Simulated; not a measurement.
## A barrier at the coupled-cluster level

Start structure (SiNH4Cl, closed shell), relaxed at PBE0-D4/def2-TZVP:

Si1  (0.168, -0.080, 0.605)
Cl2  (2.034, -0.956, 0.404)
N3  (-0.620, 0.293, -0.855)
H4  (-1.011, -0.440, -1.425)
H5  (0.391, 1.177, 1.350)
H6  (-0.658, -1.059, 1.343)
H7  (-0.304, 1.065, -1.421)
(Å)

The step: SiNH₄Cl ([NH2][SiH2][Cl]) → SiNH₃ ([NH][SiH2]) + HCl; bonds formed: Cl2–H4; bonds broken: Si1–Cl2, N3–H4. Basis: def2-TZVPP and def2-QZVPP; cores frozen in the correlated methods. Extrapolation: Hartree–Fock as exp(−7.88 √X), correlation as X^−2.97. Energies below are by CCSD(T) at an estimated basis limit (MP2 extrapolated from triple and quadruple zeta, plus CCSD(T) − MP2 in triple zeta).

Q: What are the electronic barrier and the energy of the step, from the start structure to the end structure? (To be estimated.)

A: The calculation gives: Barrier 306.5 kJ/mol; step energy 296.1 kJ/mol (uphill); reverse barrier, their difference, 10.5 kJ/mol. Barrier and step energy count from the start structure, the reverse barrier from the end structure.

The saddle point: One imaginary mode of 137i cm⁻¹.
```
   pair  start (Å)  saddle (Å)  end (Å)
 Cl2–H4       3.59        1.72     1.36
Si1–Cl2       2.07        3.26     3.94
  N3–H4       1.01        1.15     1.60
```

Zero-point energy (harmonic, PBE0-D4): ZPE is 118.2 kJ/mol at the start and 103.0 kJ/mol at the saddle, so the barrier goes from 306.5 to 291.3 kJ/mol.

First-order rate constant out of the start structure at 298 K by transition-state theory, with harmonic vibrational free energies alone and no tunnelling: ΔA‡ = 289.8 kJ/mol, so k = (kB T/h) exp(−ΔA‡/kB T) ≈ 10^-38 s⁻¹ (an order of magnitude at best: rotation, the number of equivalent paths and anharmonicity are left out).

The T1 diagnostic stays at or below 0.018.

Labels in which every atom is bracketed show which atoms are joined, not bond orders.

For scale, one of the runs: CCSD(T)/def2-TZVPP, 171 basis functions, launched by `dft run in.yaml --threads 2 --pin off --events-out ev --progress --plain --max-ram 4352MiB`. Time: 26 s of wall clock on 2 CPU threads of an Arm Neoverse V2; the host was shared. Peak host memory: 1.4 GiB.
